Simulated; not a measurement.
Molecular dynamics of H2O2Si

Input:

```yaml
crystal:
  periodic: [false, false, false]
  atoms:
    - { symbol: O, position_ang: [-1.404231, -0.23179, -0.164917] }
    - { symbol: Si, position_ang: [0.172012, -0.341493, 0.295248] }
    - { symbol: O, position_ang: [1.340447, 0.606307, -0.194506] }
    - { symbol: H, position_ang: [-1.651359, 0.4705, -0.790452] }
    - { symbol: H, position_ang: [1.59313, -0.577124, 0.813228] }
basis:
  gaussian: { orbitals: def2-SVP }
hamiltonian:
  xc: b3lyp
md:
  timestep: 0.5
  n_steps: 200
  ensemble: nve
  temperature: 100.0
  initial_velocities: maxwell_boltzmann
  seed: 12436
```

Run as:

```bash
$ dft run input.yaml --threads 1 --pin off --max-ram 2048MiB --backend cpu --events-out ev --progress --plain --runs-dir out
```

It starts at the highest image of a converged band. Of that band: Neighbouring images differ by up to 1.7 eV, so the band resolves the path poorly. A vibrational analysis at the climbing image gives one clearly imaginary mode, 1381i cm⁻¹: a first-order saddle point.

Output, in part (one step line in 3, the closing report, with atoms numbered from 0):

```
md step     0: t =     0.00 fs  T =   100.0 K  F+E_penalty+E_count = -11997.59201233 eV  E_kin = 0.038778 eV  conserved = -11997.55323433 eV  (25 SCF iters)
md step     3: t =     1.50 fs  T =    93.2 K  F+E_penalty+E_count = -11997.58932480 eV  E_kin = 0.036137 eV  conserved = -11997.55318764 eV  (26 SCF iters)
md step     6: t =     3.00 fs  T =    84.4 K  F+E_penalty+E_count = -11997.58588382 eV  E_kin = 0.032730 eV  conserved = -11997.55315368 eV  (27 SCF iters)
md step     9: t =     4.50 fs  T =    85.7 K  F+E_penalty+E_count = -11997.58639439 eV  E_kin = 0.033243 eV  conserved = -11997.55315181 eV  (27 SCF iters)
md step    12: t =     6.00 fs  T =   101.2 K  F+E_penalty+E_count = -11997.59235054 eV  E_kin = 0.039243 eV  conserved = -11997.55310740 eV  (27 SCF iters)
md step    15: t =     7.50 fs  T =   145.2 K  F+E_penalty+E_count = -11997.60935843 eV  E_kin = 0.056287 eV  conserved = -11997.55307180 eV  (26 SCF iters)
md step    18: t =     9.00 fs  T =   233.3 K  F+E_penalty+E_count = -11997.64342750 eV  E_kin = 0.090454 eV  conserved = -11997.55297381 eV  (27 SCF iters)
md step    21: t =    10.50 fs  T =   405.5 K  F+E_penalty+E_count = -11997.70997772 eV  E_kin = 0.157254 eV  conserved = -11997.55272395 eV  (26 SCF iters)
md step    24: t =    12.00 fs  T =   749.8 K  F+E_penalty+E_count = -11997.84324701 eV  E_kin = 0.290746 eV  conserved = -11997.55250071 eV  (26 SCF iters)
md step    27: t =    13.50 fs  T =  1352.9 K  F+E_penalty+E_count = -11998.07711915 eV  E_kin = 0.524631 eV  conserved = -11997.55248784 eV  (27 SCF iters)
md step    30: t =    15.00 fs  T =  2242.0 K  F+E_penalty+E_count = -11998.42235829 eV  E_kin = 0.869405 eV  conserved = -11997.55295376 eV  (26 SCF iters)
md step    33: t =    16.50 fs  T =  3306.5 K  F+E_penalty+E_count = -11998.83626716 eV  E_kin = 1.282201 eV  conserved = -11997.55406648 eV  (25 SCF iters)
md step    36: t =    18.00 fs  T =  4263.7 K  F+E_penalty+E_count = -11999.20847244 eV  E_kin = 1.653361 eV  conserved = -11997.55511106 eV  (24 SCF iters)
md step    39: t =    19.50 fs  T =  4847.8 K  F+E_penalty+E_count = -11999.43532061 eV  E_kin = 1.879893 eV  conserved = -11997.55542771 eV  (24 SCF iters)
md step    42: t =    21.00 fs  T =  4991.6 K  F+E_penalty+E_count = -11999.49088955 eV  E_kin = 1.935633 eV  conserved = -11997.55525609 eV  (24 SCF iters)
md step    45: t =    22.50 fs  T =  4773.1 K  F+E_penalty+E_count = -11999.40580922 eV  E_kin = 1.850930 eV  conserved = -11997.55487894 eV  (27 SCF iters)
md step    48: t =    24.00 fs  T =  4326.2 K  F+E_penalty+E_count = -11999.23213878 eV  E_kin = 1.677627 eV  conserved = -11997.55451226 eV  (27 SCF iters)
md step    51: t =    25.50 fs  T =  3768.9 K  F+E_penalty+E_count = -11999.01584854 eV  E_kin = 1.461486 eV  conserved = -11997.55436301 eV  (27 SCF iters)
md step    54: t =    27.00 fs  T =  3145.8 K  F+E_penalty+E_count = -11998.77421985 eV  E_kin = 1.219893 eV  conserved = -11997.55432731 eV  (27 SCF iters)
md step    57: t =    28.50 fs  T =  2460.5 K  F+E_penalty+E_count = -11998.50839038 eV  E_kin = 0.954143 eV  conserved = -11997.55424727 eV  (28 SCF iters)
md step    60: t =    30.00 fs  T =  1730.6 K  F+E_penalty+E_count = -11998.22511358 eV  E_kin = 0.671076 eV  conserved = -11997.55403779 eV  (28 SCF iters)
md step    63: t =    31.50 fs  T =  1041.9 K  F+E_penalty+E_count = -11997.95735554 eV  E_kin = 0.404031 eV  conserved = -11997.55332497 eV  (28 SCF iters)
md step    66: t =    33.00 fs  T =   677.3 K  F+E_penalty+E_count = -11997.81465458 eV  E_kin = 0.262648 eV  conserved = -11997.55200658 eV  (28 SCF iters)
md step    69: t =    34.50 fs  T =  1079.8 K  F+E_penalty+E_count = -11997.97056422 eV  E_kin = 0.418737 eV  conserved = -11997.55182731 eV  (28 SCF iters)
md step    72: t =    36.00 fs  T =  2263.3 K  F+E_penalty+E_count = -11998.43183424 eV  E_kin = 0.877645 eV  conserved = -11997.55418907 eV  (27 SCF iters)
md step    75: t =    37.50 fs  T =  3482.0 K  F+E_penalty+E_count = -11998.90635278 eV  E_kin = 1.350246 eV  conserved = -11997.55610656 eV  (27 SCF iters)
md step    78: t =    39.00 fs  T =  4101.1 K  F+E_penalty+E_count = -11999.14625718 eV  E_kin = 1.590334 eV  conserved = -11997.55592339 eV  (28 SCF iters)
md step    81: t =    40.50 fs  T =  4132.0 K  F+E_penalty+E_count = -11999.15727876 eV  E_kin = 1.602288 eV  conserved = -11997.55499035 eV  (28 SCF iters)
md step    84: t =    42.00 fs  T =  3876.5 K  F+E_penalty+E_count = -11999.05741091 eV  E_kin = 1.503241 eV  conserved = -11997.55416998 eV  (27 SCF iters)
md step    87: t =    43.50 fs  T =  3610.3 K  F+E_penalty+E_count = -11998.95381131 eV  E_kin = 1.399985 eV  conserved = -11997.55382630 eV  (27 SCF iters)
md step    90: t =    45.00 fs  T =  3456.1 K  F+E_penalty+E_count = -11998.89401714 eV  E_kin = 1.340219 eV  conserved = -11997.55379848 eV  (24 SCF iters)
md step    93: t =    46.50 fs  T =  3423.0 K  F+E_penalty+E_count = -11998.88131642 eV  E_kin = 1.327354 eV  conserved = -11997.55396215 eV  (24 SCF iters)
md step    96: t =    48.00 fs  T =  3434.8 K  F+E_penalty+E_count = -11998.88652503 eV  E_kin = 1.331929 eV  conserved = -11997.55459653 eV  (24 SCF iters)
md step    99: t =    49.50 fs  T =  3268.7 K  F+E_penalty+E_count = -11998.82294136 eV  E_kin = 1.267552 eV  conserved = -11997.55538932 eV  (24 SCF iters)
md step   102: t =    51.00 fs  T =  2669.5 K  F+E_penalty+E_count = -11998.59041322 eV  E_kin = 1.035195 eV  conserved = -11997.55521848 eV  (24 SCF iters)
md step   105: t =    52.50 fs  T =  1737.4 K  F+E_penalty+E_count = -11998.22659583 eV  E_kin = 0.673722 eV  conserved = -11997.55287336 eV  (24 SCF iters)
md step   108: t =    54.00 fs  T =  1176.5 K  F+E_penalty+E_count = -11998.00802369 eV  E_kin = 0.456209 eV  conserved = -11997.55181462 eV  (24 SCF iters)
md step   111: t =    55.50 fs  T =  1278.2 K  F+E_penalty+E_count = -11998.04952982 eV  E_kin = 0.495644 eV  conserved = -11997.55388605 eV  (25 SCF iters)
md step   114: t =    57.00 fs  T =  1451.5 K  F+E_penalty+E_count = -11998.11735136 eV  E_kin = 0.562846 eV  conserved = -11997.55450579 eV  (25 SCF iters)
md step   117: t =    58.50 fs  T =  1429.5 K  F+E_penalty+E_count = -11998.10804082 eV  E_kin = 0.554332 eV  conserved = -11997.55370843 eV  (25 SCF iters)
md step   120: t =    60.00 fs  T =  1439.1 K  F+E_penalty+E_count = -11998.11112852 eV  E_kin = 0.558055 eV  conserved = -11997.55307393 eV  (26 SCF iters)
md step   123: t =    61.50 fs  T =  1714.5 K  F+E_penalty+E_count = -11998.21774906 eV  E_kin = 0.664830 eV  conserved = -11997.55291893 eV  (26 SCF iters)
md step   126: t =    63.00 fs  T =  2334.5 K  F+E_penalty+E_count = -11998.45837613 eV  E_kin = 0.905280 eV  conserved = -11997.55309657 eV  (26 SCF iters)
md step   129: t =    64.50 fs  T =  3246.7 K  F+E_penalty+E_count = -11998.81268962 eV  E_kin = 1.259003 eV  conserved = -11997.55368623 eV  (25 SCF iters)
md step   132: t =    66.00 fs  T =  4245.5 K  F+E_penalty+E_count = -11999.20098603 eV  E_kin = 1.646303 eV  conserved = -11997.55468322 eV  (24 SCF iters)
md step   135: t =    67.50 fs  T =  4992.8 K  F+E_penalty+E_count = -11999.49147227 eV  E_kin = 1.936111 eV  conserved = -11997.55536090 eV  (24 SCF iters)
md step   138: t =    69.00 fs  T =  5239.9 K  F+E_penalty+E_count = -11999.58729637 eV  E_kin = 2.031937 eV  conserved = -11997.55535961 eV  (24 SCF iters)
md step   141: t =    70.50 fs  T =  4958.3 K  F+E_penalty+E_count = -11999.47783982 eV  E_kin = 1.922729 eV  conserved = -11997.55511096 eV  (28 SCF iters)
md step   144: t =    72.00 fs  T =  4246.9 K  F+E_penalty+E_count = -11999.20140125 eV  E_kin = 1.646876 eV  conserved = -11997.55452477 eV  (28 SCF iters)
md step   147: t =    73.50 fs  T =  3311.0 K  F+E_penalty+E_count = -11998.83763493 eV  E_kin = 1.283954 eV  conserved = -11997.55368132 eV  (28 SCF iters)
md step   150: t =    75.00 fs  T =  2418.5 K  F+E_penalty+E_count = -11998.49094513 eV  E_kin = 0.937861 eV  conserved = -11997.55308458 eV  (29 SCF iters)
md step   153: t =    76.50 fs  T =  1768.4 K  F+E_penalty+E_count = -11998.23858601 eV  E_kin = 0.685746 eV  conserved = -11997.55283994 eV  (29 SCF iters)
md step   156: t =    78.00 fs  T =  1450.5 K  F+E_penalty+E_count = -11998.11527310 eV  E_kin = 0.562455 eV  conserved = -11997.55281760 eV  (28 SCF iters)
md step   159: t =    79.50 fs  T =  1467.2 K  F+E_penalty+E_count = -11998.12195123 eV  E_kin = 0.568941 eV  conserved = -11997.55301068 eV  (28 SCF iters)
md step   162: t =    81.00 fs  T =  1743.4 K  F+E_penalty+E_count = -11998.22922193 eV  E_kin = 0.676059 eV  conserved = -11997.55316298 eV  (29 SCF iters)
md step   165: t =    82.50 fs  T =  2225.2 K  F+E_penalty+E_count = -11998.41574947 eV  E_kin = 0.862893 eV  conserved = -11997.55285661 eV  (27 SCF iters)
md step   168: t =    84.00 fs  T =  2979.5 K  F+E_penalty+E_count = -11998.70846304 eV  E_kin = 1.155389 eV  conserved = -11997.55307414 eV  (28 SCF iters)
md step   171: t =    85.50 fs  T =  3885.7 K  F+E_penalty+E_count = -11999.06176276 eV  E_kin = 1.506788 eV  conserved = -11997.55497506 eV  (24 SCF iters)
md step   174: t =    87.00 fs  T =  4406.4 K  F+E_penalty+E_count = -11999.26477635 eV  E_kin = 1.708708 eV  conserved = -11997.55606860 eV  (24 SCF iters)
md step   177: t =    88.50 fs  T =  4241.3 K  F+E_penalty+E_count = -11999.20003448 eV  E_kin = 1.644701 eV  conserved = -11997.55533381 eV  (25 SCF iters)
md step   180: t =    90.00 fs  T =  3621.3 K  F+E_penalty+E_count = -11998.95848103 eV  E_kin = 1.404275 eV  conserved = -11997.55420582 eV  (26 SCF iters)
md step   183: t =    91.50 fs  T =  2921.9 K  F+E_penalty+E_count = -11998.68651469 eV  E_kin = 1.133040 eV  conserved = -11997.55347441 eV  (26 SCF iters)
md step   186: t =    93.00 fs  T =  2395.1 K  F+E_penalty+E_count = -11998.48199891 eV  E_kin = 0.928777 eV  conserved = -11997.55322217 eV  (26 SCF iters)
md step   189: t =    94.50 fs  T =  2136.9 K  F+E_penalty+E_count = -11998.38182783 eV  E_kin = 0.828630 eV  conserved = -11997.55319822 eV  (26 SCF iters)
md step   192: t =    96.00 fs  T =  2143.0 K  F+E_penalty+E_count = -11998.38470557 eV  E_kin = 0.831029 eV  conserved = -11997.55367696 eV  (25 SCF iters)
md step   195: t =    97.50 fs  T =  2228.6 K  F+E_penalty+E_count = -11998.41925487 eV  E_kin = 0.864222 eV  conserved = -11997.55503246 eV  (25 SCF iters)
md step   198: t =    99.00 fs  T =  1965.6 K  F+E_penalty+E_count = -11998.31831326 eV  E_kin = 0.762235 eV  conserved = -11997.55607787 eV  (25 SCF iters)
md step   200: t =   100.00 fs  T =  1482.5 K  F+E_penalty+E_count = -11998.12915823 eV  E_kin = 0.574872 eV  conserved = -11997.55428606 eV  (26 SCF iters)
Total energy: -11998.12933803 eV, -440.9231205484 hartree
Atom 0 at    -1.349783    -0.149642    -0.129973 Å, force    -0.946340    -0.507016    -0.034449 eV/Å
Atom 1 at     0.180560    -0.295217     0.289882 Å, force    -0.340647     1.317300    -0.963186 eV/Å
Atom 2 at     1.331729     0.494077    -0.281098 Å, force     1.041230     2.244148    -1.311764 eV/Å
Atom 3 at    -2.179263     0.193712     0.199098 Å, force    -0.147466     0.025786     0.234904 eV/Å
Atom 4 at     1.157032    -1.112224     0.792955 Å, force     0.393222    -3.080218     2.074494 eV/Å
Dipole moment:    -0.872194    -0.286356     0.469374 e Å
```

All steps were run. The conserved energy stayed within 0.6 meV per atom of its start (net change -0.21 meV per atom), so the integration is sound. The system heated up, since it started high on the potential surface and ran downhill. A run of 0.1 ps of so small a system gives no equilibrium averages. The orbitals stay closed-shell, which can raise the energy where a bond breaks towards radicals; this wasn't checked here.

The step under study would form Si2–H5 and break O3–H5. These pairs go: Si2–H5 1.53 → 1.37 Å, O3–H5 1.57 → 1.94 Å. In the last frame they stand as after the step (other bonds may differ from the relaxed reactants and products). These pairs come and go: their bonding changes 4 times, last at 94 of 100 fs, so the outcome isn't settled. It ends as one piece, H2O2Si. Pairs count as bonded within 1.25 times the sum of covalent radii (0.12 Å more for H–H).

Last frame:

```xyz
5
Properties=species:S:1:pos:R:3
O -1.350 -0.150 -0.130
Si 0.181 -0.295 0.290
O 1.332 0.494 -0.281
H -2.179 0.194 0.199
H 1.157 -1.112 0.793
```

The run took 3.1 min on 1 thread of Arm Neoverse V2 (shared host), peak memory 0.097 GiB.
